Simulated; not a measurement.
System: C$_{2}$H$_{9}$Si$_{2}$, charge 0, multiplicity 2. SMILES: [CH2][SiH](C)[SiH3]
Geometry: optimised at B3LYP-D3(BJ)/def2-TZVP.

Wanted: enthalpy of formation at 298 K, in kcal/mol. Terms: non-relativistic; open shells spin-unrestricted; no spin-orbit coupling; valence correlation only; dispersion terms only where a functional's name holds one; 6-31G* and kin with 6d, 5d where marked. CBS marks a two-point X^-3 extrapolation of the correlation energy; Hartree-Fock from the larger set. First-principles rows: single points at B3LYP-D3(BJ) geometries, with unscaled harmonic terms from B3LYP/6-31G* at its own minima, enthalpies of formation by atomisation with measured atoms.

| species | coefficient | E at MP2/6-31G*, Eh | E at B3LYP/def2-TZVPD, Eh | H(298 K) - E, kcal/mol |
|---|---|---|---|---|
| [CH2][SiH](C)[SiH3] | +1 | -659.16450 | -660.65985 | 64.97 |
| C atom | -2 | -37.73297 | -37.85953 | - |
| H atom | -9 | -0.49823 | -0.50215 | - |
| Si atom | -2 | -288.87203 | -289.39218 | - |

The atoms take no thermal term, since their enthalpies of formation at 0 K are used: the result is the sum of coefficient times E, plus the molecule's thermal term, plus number times (enthalpy of formation minus H(298) - H(0)) over the atoms. Measured values of the atoms (G2/97 table in ASE), kcal/mol:

```csv
atom,number,enthalpy of formation of the gas at 0 K,H(298) - H(0) of the element's standard state
C,2,169.98,0.25
H,9,51.63,1.01
Si,2,106.60,0.76
```

Coupled cluster is a level with limits of its own, used here on species with T1 under 0.025 (0.045 for open shells) and stable references: CCSD(T)/CBS(cc-pV(T+d)Z,cc-pV(Q+d)Z). Value to compare with, CCSD(T)/CBS(cc-pV(T+d)Z,cc-pV(Q+d)Z): 35.1 kcal/mol. 1 Eh = 627.5095 kcal/mol.

Q: Work the quantity out at each level, and compare with CCSD(T)/CBS(cc-pV(T+d)Z,cc-pV(Q+d)Z).

A: 
- MP2/6-31G*: the sum of coefficient times E is -1.47043 Eh, or -922.71 kcal/mol; the thermal terms add 64.97; the atoms' measured terms add 1006.72. Result: 149.0 kcal/mol. Its difference against CCSD(T)/CBS(cc-pV(T+d)Z,cc-pV(Q+d)Z) is 113.9 kcal/mol.
- B3LYP/def2-TZVPD: the sum of coefficient times E is -1.63708 Eh, or -1027.28 kcal/mol; the thermal terms add 64.97; the atoms' measured terms add 1006.72. Result: 44.4 kcal/mol. Its difference against CCSD(T)/CBS(cc-pV(T+d)Z,cc-pV(Q+d)Z) is 9.3 kcal/mol.
